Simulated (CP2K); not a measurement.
**RM1 run of C2HClF2 (SMILES F/C=C(/F)Cl)**

Aim: the vertical electron affinity of C2HClF2 at RM1, from 2 runs. 

The results are computed with CP2K 2026.2.

3 further runs of the same task are left out: 3 that didn't finish.

## Step 1: The molecule

C2HClF2: 6 atoms, total charge 0, spin state singlet. SMILES: `F/C=C(/F)Cl`. The shape is that of a GFN2-xTB optimisation.

Bond lengths: F1–C2 1.333 Å, C2–C3 1.327 Å, C3–F4 1.337 Å, C3–Cl5 1.709 Å, C2–H6 1.079 Å. Angles: F1–C2–C3 121.8°, C2–C3–F4 119.2°, C2–C3–Cl5 126.7°, F4–C3–Cl5 114.0°, F1–C2–H6 114.2°, C3–C2–H6 124.0°.

## Step 2: Energy and gradient at RM1

File mol.inp:

```
&GLOBAL
 PROJECT mol
 RUN_TYPE ENERGY_FORCE
 PRINT_LEVEL MEDIUM
&END GLOBAL

&FORCE_EVAL
 METHOD QUICKSTEP
 &DFT
  &QS
   METHOD RM1
   EPS_DEFAULT 1.0E-10
   &SE
    &COULOMB
     CUTOFF [angstrom] 50
     RC_RANGE [angstrom] 0
    &END COULOMB
    &EXCHANGE
     CUTOFF [angstrom] 50
     RC_RANGE [angstrom] 0
    &END EXCHANGE
   &END SE
  &END QS
  &POISSON
   PERIODIC NONE
   POISSON_SOLVER ANALYTIC
  &END POISSON
  &SCF
   SCF_GUESS ATOMIC
   EPS_SCF 1.0E-06
   MAX_SCF 40
   &OT
    MINIMIZER DIIS
    PRECONDITIONER FULL_ALL
   &END OT
   &OUTER_SCF
    EPS_SCF 1.0E-06
    MAX_SCF 8
   &END OUTER_SCF
  &END SCF
  ! extra output
  &PRINT
   &MOMENTS
    PERIODIC F
    REFERENCE COM
    MAX_MOMENT 1
   &END MOMENTS
   &MO_CUBES
    NLUMO 1
    NHOMO -1
    WRITE_CUBE F
   &END MO_CUBES
   &HIRSHFELD OFF
   &END HIRSHFELD
  &END PRINT
 &END DFT
 &SUBSYS
  ! box in angstrom
  &CELL
   ABC 19 17.8 19.4
   PERIODIC NONE
  &END CELL
  &COORD
   F     -1.527590     0.893060    -0.168120
   C     -0.530870     0.245490     0.434430
   C      0.494610    -0.249660    -0.246700
   F      1.466220    -0.890080     0.411100
   Cl     0.736260    -0.164950    -1.935940
   H     -0.638630     0.166140     1.505240
  &END COORD
  &TOPOLOGY
   &CENTER_COORDINATES
   &END CENTER_COORDINATES
  &END TOPOLOGY
 &END SUBSYS
 &PRINT
  &FORCES ON
  &END FORCES
 &END PRINT
&END FORCE_EVAL
```

Launch:

```sh
$ OMP_NUM_THREADS=1 cp2k.psmp mol.inp > mol.out
```

Log, shortened:

```text
CP2K| version string:                                       CP2K version 2026.2
[...]
 GLOBAL| Method name                                                        CP2K
[...]
 GLOBAL| Run type                                                   ENERGY_FORCE
[...]
                             - Atoms:                                          6
[...]
                             - Spherical basis functions:                     21
[...]
 Number of electrons:                                                         30
[...]
     1 OT DIIS     0.15E+00    0.0     0.38703895       -55.0504279268 -5.51E+01
[...]
     5 OT DIIS     0.15E+00    0.0     0.00000071       -59.6333877209 -8.80E-10
  *** SCF run converged in     5 steps ***
  Core-core repulsion energy [eV]:                           2165.86079819093175
  Core Hamiltonian energy [eV]:                             -2692.13377725041073
  Two-electron integral energy [eV]:                        -2192.86804976237681
  Electronic energy [eV]:                                   -3788.56780213159936
  Total energy [eV]:                                        -1622.70700394066716
  Atomic reference energy [eV]:                              1619.33262407340953
  Heat of formation [kcal/mol]:                               -77.81505449716528
[...]
 SE_DIPOLE| Moment [Debye]          0.27673251      -0.01099556      -1.11569633
 SE_DIPOLE| Derivative [a.u.]       0.00000000       0.00000000       0.00000000
 *** WARNING in qs_scf_post_se.F:140 :: Printing of MO cube files not ***
 *** implemented for Semi-Empirical method.                           ***
 ENERGY| Total FORCE_EVAL ( QS ) energy [hartree]            -59.633387720952442
 FORCES| Atomic forces [hartree/bohr]
 FORCES|   Atom     x               y               z               |f|
 FORCES|      1  1.37449295E-02 -8.40118094E-03  4.27274065E-03   1.66661106E-02
 FORCES|      2 -3.44150941E-02  2.00679189E-02 -3.38534139E-03   3.99822536E-02
 FORCES|      3  3.81333811E-02 -2.14244296E-02 -2.24608773E-03   4.37973270E-02
 FORCES|      4 -1.34105629E-02  9.51777832E-03 -1.42942577E-02   2.17889216E-02
 FORCES|      5 -1.83113667E-03  5.75265424E-04  3.50131476E-03   3.99289329E-03
 FORCES|      6 -2.22151704E-03 -3.35352132E-04  1.21516314E-02   1.23575784E-02
 FORCES| Sum     5.55111512E-17  9.50628465E-16 -5.55111512E-16
 FORCES| Total atomic force                                       1.10223625E-15
[...]
```

It took 3.3 s on 1 thread of Intel Xeon Platinum 8259CL at 2.50GHz (Skylake/Cascade Lake), shared host; peak memory 0.19 GiB.

## Step 3: The doublet anion, same level

File job.inp:

```
&GLOBAL
 PROJECT_NAME job
 RUN_TYPE ENERGY_FORCE
 PRINT_LEVEL MEDIUM
&END

&FORCE_EVAL
 METHOD QS
 &DFT
  CHARGE -1
  MULTIPLICITY 2
  UKS T
  &QS
   METHOD RM1
   EPS_DEFAULT 1.0E-10
   &SE
    &COULOMB
     CUTOFF [angstrom] 50
     RC_RANGE [angstrom] 0
    &END
    &EXCHANGE
     CUTOFF [angstrom] 50
     RC_RANGE [angstrom] 0
    &END
   &END
  &END
  &POISSON
   PERIODIC NONE
   POISSON_SOLVER ANALYTIC
  &END
  &SCF
   SCF_GUESS ATOMIC
   EPS_SCF 1.0E-06
   MAX_SCF 80
   &DIAGONALIZATION
    ALGORITHM STANDARD
   &END
   &MIXING
    METHOD DIRECT_P_MIXING
    ALPHA 0.4
   &END
  &END
  &PRINT
   &MOMENTS
    PERIODIC F
    REFERENCE COM
    MAX_MOMENT 1
   &END
   &MO ON
    ENERGIES T
    OCCUPATION_NUMBERS T
    NDIGITS 6
    &EACH
     QS_SCF 0
    &END
    ADD_LAST NUMERIC
   &END
   &HIRSHFELD OFF
   &END
  &END
 &END
 &SUBSYS
  &CELL
   ABC [angstrom] 19 17.8 19.4
   PERIODIC NONE
  &END
  &COORD
   F     -1.527590     0.893060    -0.168120
   C     -0.530870     0.245490     0.434430
   C      0.494610    -0.249660    -0.246700
   F      1.466220    -0.890080     0.411100
   Cl     0.736260    -0.164950    -1.935940
   H     -0.638630     0.166140     1.505240
  &END
  &TOPOLOGY
   &CENTER_COORDINATES
   &END
  &END
 &END
 &PRINT
  &FORCES ON
  &END
 &END
&END
```

Launch:

```sh
$ OMP_NUM_THREADS=1 cp2k.psmp -i job.inp -o job.out
```

Log, shortened:

```text
CP2K| version string:                                       CP2K version 2026.2
[...]
 GLOBAL| Method name                                                        CP2K
[...]
 GLOBAL| Run type                                                   ENERGY_FORCE
[...]
                             - Atoms:                                          6
[...]
                             - Spherical basis functions:                     21
[...]
 Number of electrons:                                                         16
[...]
     1 P_Mix/Diag. 0.40E+00    0.0     0.36299899       -55.0517027004 -5.51E+01
[...]
    25 DIIS/Diag.  0.14E-06    0.0     0.00000078       -59.6680526870 -2.39E-12
  *** SCF run converged in    25 steps ***
  Core-core repulsion energy [eV]:                           2165.86079819093175
  Core Hamiltonian energy [eV]:                             -2751.01982394030574
  Two-electron integral energy [eV]:                        -2076.98251977993596
  Electronic energy [eV]:                                   -3789.51108383027395
  Total energy [eV]:                                        -1623.65028563934197
  Atomic reference energy [eV]:                              1619.33262407340953
  Heat of formation [kcal/mol]:                               -99.56764895186409
[...]
 SE_DIPOLE| Moment [Debye]          0.38450272       0.02379829      -1.84903600
 SE_DIPOLE| Derivative [a.u.]       0.00000000       0.00000000       0.00000000
 ENERGY| Total FORCE_EVAL ( QS ) energy [hartree]            -59.668052687006472
 FORCES| Atomic forces [hartree/bohr]
 FORCES|   Atom     x               y               z               |f|
 FORCES|      1 -1.69879004E-03  1.15241879E-03 -1.41899059E-03   2.49549413E-03
 FORCES|      2 -2.19359128E-02  9.34957298E-03  2.40241531E-02   3.38490579E-02
 FORCES|      3  3.40909553E-02 -2.05001258E-02  8.04239270E-03   4.05848306E-02
 FORCES|      4 -1.04792327E-02  5.67179116E-03  2.27403456E-03   1.21307364E-02
 FORCES|      5  5.53014818E-03  2.47082697E-03 -4.27006448E-02   4.31280952E-02
 FORCES|      6 -5.50716799E-03  1.85551588E-03  9.77905506E-03   1.13754893E-02
 FORCES| Sum    -6.10622664E-16  1.63757896E-15  0.00000000E+00
 FORCES| Total atomic force                                       1.74771991E-15
[...]
```

Run time: 1.9 s. Hardware: 1 thread of Intel Xeon Platinum 8259CL at 2.50GHz (Skylake/Cascade Lake), shared host; peak memory 0.18 GiB.

## Step 4: Outcome

At RM1:

| quantity | value |
| --- | --- |
| singlet C2HClF2: total energy | -59.63339 Eh |
| singlet C2HClF2: dipole moment | 1.15 D |
| singlet C2HClF2: heat of formation at this unrelaxed shape | -77.8 kcal/mol |
| singlet C2HClF2: largest force on an atom | 2.252 eV/Å |
| doublet anion: total energy | -59.66805 Eh |
| doublet anion: HOMO energy (highest over α and β) | -1.55 eV |
| doublet anion: heat of formation at this unrelaxed shape | -99.6 kcal/mol |
| doublet anion: largest force on an atom | 2.218 eV/Å |
| vertical electron affinity (to the doublet anion) | 0.943 eV |

**Reading.** At fixed nuclei the extra electron is bound by 0.94 eV (21.8 kcal/mol). The largest force (singlet C2HClF2) is 2.25 eV/Å: the shape isn't a stationary point for this species at this level. A minimal valence basis can't be trusted even for the sign of an electron affinity.
